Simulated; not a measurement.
Input (PBE0/6-31G*):

Input:
```yaml
crystal:
  periodic: [false, false, false]
  atoms:
    - {symbol: Be, position_ang: [-0.00000000, -0.00000000, -0.26442914]}
    - {symbol: H, position_ang: [0.00000000, 0.00000000, 1.05771656]}
basis:
  gaussian:
    orbitals: 6-31G*
hamiltonian:
  xc: {name: PBE0}
total_charge: 1
```

End of the output:

```
Functional definition: PBE0
integrals: 0.00 GiB planned
177 factors; their error is unknown
mean field: 0.04 GiB planned
mean field evaluation 1: about -405.0593 eV, gradient 1.3e1 eV
mean field evaluation 2: about -405.6631 eV, gradient 5.0e0 eV
mean field evaluation 4: about -405.7998 eV, gradient 1.7e-2 eV
mean field evaluation 8: about -405.7866 eV, gradient 1.0e-4 eV
mean field -405.78657996 eV, -14.9123817614 hartree, gradient 5.1e-6 eV, S^2 0.000000; 0 other end points of the search recorded, 0 dependent functions left out
reference -405.78659775 eV, -14.9123824153 hartree; 2, 2 occupied and 15, 15 virtual orbitals, 177 factors
Total energy: -405.78659775 eV, -14.9123824153 hartree
```
